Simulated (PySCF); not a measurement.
**doublet [BH3]−: levels of theory compared**

Aim: a comparison of 6 runs (UB3LYP/6-31G*, U-wB97X/def2-TZVPPD, UBHLYP/def2-TZVPPD, UBLYP/def2-TZVPPD, UPBE0/def2-TZVPPD, USVWN5/def2-TZVPPD) of doublet [BH3]−. Input form: a Python script.

The calculation is run with PySCF 2.14.0.

4 further runs of the same task are left out: 4 set aside as unsound or not needed.

### 1 The structure to begin with

[BH3]− has 4 atoms, charge -1, and is taken as a doublet. As SMILES of the parent species, `B`. The shape is that of a PBE0-D4/def2-TZVP optimisation. That shape belongs to the parent species and isn't relaxed for this state.

Bond lengths: B1–H2 1.193 Å, B1–H3 1.193 Å, B1–H4 1.193 Å. Angles: H2–B1–H3 120.0°, H2–B1–H4 120.0°, H3–B1–H4 120.0°.

### 2 A single-point energy at UB3LYP/6-31G(d) (spherical functions) (run 1)

Contents of calc.py:

```python
from pyscf import gto, dft

mol = gto.Mole()
mol.atom = '''
B      0.026267    -0.028535    -0.009638
H      1.856089     0.721308     1.074876
H     -0.521942    -2.214381     0.081258
H     -1.255534     1.407657    -1.184669
'''
mol.charge = -1
mol.spin = 1
mol.basis = '6-31g*'
mol.verbose = 4
mol.unit = 'bohr'
mol.max_memory = 1860
mol.build()

mf = dft.UKS(mol, xc='b3lyp')
mf.conv_tol = 1e-10
mf.grids.level = 5
mf.kernel()
if not mf.converged:
    mf = mf.newton().run(mf.mo_coeff, mf.mo_occ)

e_tot = mf.e_tot
print('E(%s) = %.9f' % ('B3LYP', e_tot))
```

On the command line:

```
OMP_NUM_THREADS=1 python calc.py
```

Standard output:

```text
PySCF version 2.14.0

[... 53 lines left out ...]
WARN: HOMO -0.126207491146762 >= LUMO -0.126207491146763
[... 34 lines left out ...]
converged SCF energy = -26.5746594365755  <S^2> = 0.75365638  2S+1 = 2.003653
E(B3LYP) = -26.574659437
```

Run time: 2.8 s. Hardware: 1 thread of Arm Neoverse V1, shared host; peak memory 0.19 GiB.

### 3 The energy at U-wB97X/def2-TZVPPD (run 2)

Contents of input.py:

```python
from pyscf import gto, dft

mol = gto.M(
    atom='B 0.013900 -0.015100 -0.005100; H 0.982200 0.381700 0.568800; H -0.276200 -1.171800 0.043000; H -0.664400 0.744900 -0.626900',
    spin=1,
    charge=-1,
    verbose=3,
    basis='def2-tzvppd',
    max_memory=1860,
)

ks = dft.UKS(mol, xc='wb97x')
ks.conv_tol = 1e-10
ks.grids.level = 5
ks.kernel()
if not ks.converged:
    ks = ks.newton().run(ks.mo_coeff, ks.mo_occ)

energy = ks.e_tot
print('Final energy', energy)
```

On the command line:

```
OMP_NUM_THREADS=1 python input.py
```

Standard output:

```text
WARN: HOMO -0.0718248373582426 >= LUMO -0.0718248373582462

converged SCF energy = -26.5938900868192  <S^2> = 0.75323733  2S+1 = 2.0032347
Final energy -26.593890086819236
```

Wall time 14 s (1 thread of Arm Neoverse V1, shared host); peak memory 0.43 GiB.

### 4 A single-point energy at UBHLYP/def2-TZVPPD (run 3)

Contents of input.py:

```python
from pyscf import gto, dft

mol = gto.Mole()
mol.atom = [
    ('B', (0.013900, -0.015100, -0.005100)),
    ('H', (0.982200, 0.381700, 0.568800)),
    ('H', (-0.276200, -1.171800, 0.043000)),
    ('H', (-0.664400, 0.744900, -0.626900)),
]
mol.basis = 'def2-tzvppd'
mol.charge = -1
mol.verbose = 3
mol.spin = 1
mol.max_memory = 1860
mol.build()

calc0 = dft.UKS(mol, xc='bhandhlyp')
calc0.conv_tol = 1e-10
calc0.grids.level = 5
calc0.kernel()
if not calc0.converged:
    calc0 = calc0.newton().run(calc0.mo_coeff, calc0.mo_occ)

e_final = calc0.e_tot
print('E(%s) = %.9f' % ('BHLYP', e_final))
```

On the command line:

```
OMP_NUM_THREADS=1 python input.py
```

Standard output:

```text
WARN: HOMO -0.0991684743017647 >= LUMO -0.0991684743017682

converged SCF energy = -26.5875877490031  <S^2> = 0.75319176  2S+1 = 2.0031892
E(BHLYP) = -26.587587749
```

It took 10 s on 1 thread of Arm Neoverse V1, shared host; peak memory 0.43 GiB.

Runs 4 to 5 aren't shown in full; the table further down has their settings and results.

### 5 The energy at USVWN5/def2-TZVPPD (run 6)

Contents of run.py:

```python
from pyscf import gto, dft

system = gto.M(
    atom='''
B      0.013900    -0.015100    -0.005100
H      0.982200     0.381700     0.568800
H     -0.276200    -1.171800     0.043000
H     -0.664400     0.744900    -0.626900
''',
    verbose=3,
    max_memory=1860,
    spin=1,
    basis='def2-tzvppd',
    charge=-1,
)

calc0 = dft.UKS(system, xc='svwn')
calc0.grids.level = 5
calc0.conv_tol = 1e-10
calc0.kernel()
if not calc0.converged:
    calc0 = calc0.newton().run(calc0.mo_coeff, calc0.mo_occ)

e_final = calc0.e_tot
print('E(%s) = %.9f' % ('SVWN5', e_final))
```

On the command line:

```
OMP_NUM_THREADS=1 python run.py
```

Standard output:

```text
converged SCF energy = -26.2783172758178  <S^2> = 0.75165834  2S+1 = 2.0016577
E(SVWN5) = -26.278317276
```

Wall time 6.9 s (1 thread of Arm Neoverse V1, shared host); peak memory 0.3 GiB.

### 6 Overview of the runs

| run | level | energy (Eh) | HOMO energy (eV) | LUMO energy (eV) | ⟨S²⟩ | wall time |
| --- | --- | --- | --- | --- | --- | --- |
| 1 | UB3LYP/6-31G* (spherical functions) | -26.574659 | 3.99 | 7.52 | 0.754 | 2.8 s |
| 2 | U-wB97X/def2-TZVPPD | -26.593890 | 0.33 | 5.10 | 0.753 | 14 s |
| 3 | UBHLYP/def2-TZVPPD | -26.587588 | 1.65 | 4.36 | 0.753 | 10 s |
| 4 | UBLYP/def2-TZVPPD | -26.584229 | 3.26 | 3.73 | 0.752 | 9.6 s |
| 5 | UPBE0/def2-TZVPPD | -26.563312 | 2.20 | 4.03 | 0.754 | 10 s |
| 6 | USVWN5/def2-TZVPPD | -26.278317 | 2.98 | 3.74 | 0.752 | 6.9 s |

### 7 Outcome

| quantity | value |
| --- | --- |
| run 6: total energy | -26.27832 Eh |
| run 6: HOMO energy (highest over α and β) | 2.98 eV |
| run 6: LUMO energy (lowest over α and β) | 3.74 eV |
| run 6: ⟨S²⟩ | 0.752 |

What this shows: Totals of different functionals can't be ranked against each other. In runs 1, 2, 3, 4, 5, 6 the HOMO lies above zero, so the outermost electron may be held by the basis alone. All runs together took 54 s, the longest 14 s.
